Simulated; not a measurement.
Born–Oppenheimer molecular dynamics of BClFH3 (6 atoms, charge 0, multiplicity 1). It starts at the highest image of a converged band, a first-order saddle point between two minima.

Method: RKS B3LYP/def2-SVP.

| Quantity | Value |
| --- | --- |
| ensemble | NVE (velocity Verlet) |
| time step | 0.5 fs |
| steps asked | 200 |
| starting velocities drawn for | 100 K |
| seed | 5711 |

First frame:

```xyz
6
Properties=species:S:1:pos:R:3
B 0.011 -0.190 0.026
F 0.005 0.133 1.540
H 1.062 0.108 -0.465
H -1.060 0.040 -0.457
Cl 0.077 -2.166 0.544
H 0.042 -1.039 1.623
```

Q: What does the run give?

A: All steps were run.

```
steps done                                               : 200
time covered                                             : 100 fs
mean temperature over the second half                    : 562 K
spread of the potential energy over the second half      : 6.0 meV per atom
mean potential energy of the second half above the start : -39.8 meV per atom
```

The conserved energy stayed within 0.043 meV per atom of its start (net change -0.015 meV per atom), so the integration is sound. The kinetic energy rose, since the run started high on the potential surface and went downhill. It ends in pieces (BClH2 + FH), so much of that is their flight and rotation, not heat. A run of 0.1 ps of so small a system gives no equilibrium averages. The orbitals stay closed-shell, which can raise the energy where a bond breaks towards radicals; this wasn't checked here.

Q: What happens to the structure?

A: Between its relaxed ends the band would form B1–Cl5, F2–H6 and break B1–F2, Cl5–H6. These pairs go: B1–Cl5 2.04 → 1.79 Å, F2–H6 1.18 → 0.93 Å, B1–F2 1.55 → 3.09 Å, Cl5–H6 1.56 → 3.28 Å. In the last frame they stand as after the step (other bonds may differ from the relaxed reactants and products). It ends as BClH2 + FH. Pairs count as bonded within 1.25 times the sum of covalent radii (0.12 Å more for H–H). Another seed would give other details.

Q: How do temperature and energy run in time?

A: 
| time (fs) | T (K) | potential energy less start (eV) | conserved less start (meV/atom) |
| --- | --- | --- | --- |
| 0 | 100 | 0.000 | 0.00 |
| 5 | 69 | 0.016 | 0.01 |
| 10 | 47 | 0.027 | 0.03 |
| 15 | 124 | -0.012 | 0.02 |
| 20 | 231 | -0.067 | 0.02 |
| 25 | 334 | -0.121 | 0.02 |
| 30 | 450 | -0.181 | 0.02 |
| 35 | 547 | -0.231 | 0.02 |
| 40 | 585 | -0.251 | 0.01 |
| 45 | 612 | -0.265 | 0.00 |
| 50 | 670 | -0.295 | -0.03 |
| 55 | 673 | -0.297 | -0.02 |
| 60 | 610 | -0.264 | 0.03 |
| 65 | 586 | -0.251 | 0.03 |
| 70 | 582 | -0.249 | 0.00 |
| 75 | 586 | -0.252 | -0.02 |
| 80 | 577 | -0.247 | -0.01 |
| 85 | 488 | -0.201 | 0.03 |
| 90 | 454 | -0.183 | 0.02 |
| 95 | 493 | -0.203 | -0.02 |
| 100 | 459 | -0.186 | -0.01 |

The run took 5.1 min on 1 thread of Arm Neoverse V1 (shared host), peak memory 0.11 GiB.
